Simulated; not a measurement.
Reaction (substitution at a C–C bond): `N=C(O)CCO` + `C=N` → `C=NC(=N)O` + `CCO`

Calculated with an electronic-structure code (gas phase, PBE0-D4/def2-TZVP geometries, no zero-point term in ΔE). CBS: MP2 limit from def2 TZ/QZ plus the TZ coupled-cluster correction, frozen cores. This one scheme is used for every species. Functionals use def2-TZVPP. Each species was taken in one conformer, which may not be the lowest.

```csv
species,r2SCAN energy (Eh)
`N=C(O)CCO`,-323.68928
`C=N`,-94.60833
`C=NC(=N)O`,-263.28474
`CCO`,-155.01385
```

Problem. Work out ΔE.

Solution. ΔE = (-263.28474) + (-155.01385) − (-323.68928) − (-94.60833) = -0.00098 Eh = -0.03 eV. CCSD(T)/CBS gives +0.06 eV.

Largest T1 diagnostic among the species: 0.015.

In def2-TZVPP, CCSD(T) changes the Hartree–Fock value by +0.14 eV (the triples alone add +0.00 eV) and MP2 changes it by +0.14 eV. The D4 term adds +0.04 eV with B3LYP and +0.02 eV with PBE0; it sums over pairs of atoms, weighted by their polarisabilities, and B3LYP, whose exchange is more repulsive, gets the larger term.

B3LYP here is the variant with VWN-RPA as its local correlation; programs differ in this.

Wall times of runs on species here (5 to 13 atoms): PBE0-D4/def2-TZVPP single point (4 runs), 0.8 to 3.3 s each; CCSD(T)/def2-TZVPP single point (4 runs), 2.5 s to 6.6 min each. They ran on 2 to 4 threads of Arm Neoverse V1 (where recorded). Some hosts were shared, so the times are rough. The program was a development build.
